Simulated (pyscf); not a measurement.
H₂B–CH₃ (SMILES BC) + H₂ (SMILES [H][H]) → H₂B–CH₃ (SMILES BC) + H₂ (SMILES [H][H]) (four-centre exchange; singlet surface; B–H, H–H broken, B–H, H–H formed). Structures and frequencies: ωB97X-D3(BJ)/def2-SVP in PySCF. Energies in kcal/mol from the separated reactants.

```
level                   barrier  reaction energy
----------------------  -------  ---------------
ωB97X-D3(BJ)/def2-TZVP      7.2              0.0
PBE/def2-TZVP               [?]              0.0
B3LYP-D3(BJ)/def2-TZVP      7.5              0.0
PBE0-D3(BJ)/def2-TZVP       0.9              0.0
ωB97M-D3(BJ)/def2-TZVP      6.3              0.0
HF/def2-TZVP                [?]              0.0
```

Some entries are withheld; supply them.


- PBE/def2-TZVP, barrier: -0.9
- HF/def2-TZVP, barrier: 26.0

At PBE this geometry lies under the reactants; that is no barrier of PBE's own but a single point on another level's saddle. Since the exchange gives back the same molecules, the geometry lies equally far under the separated products. At the saddle there is also a short B–H contact that neither side keeps. This is the saddle that the search found; another between the same sides may lie lower.
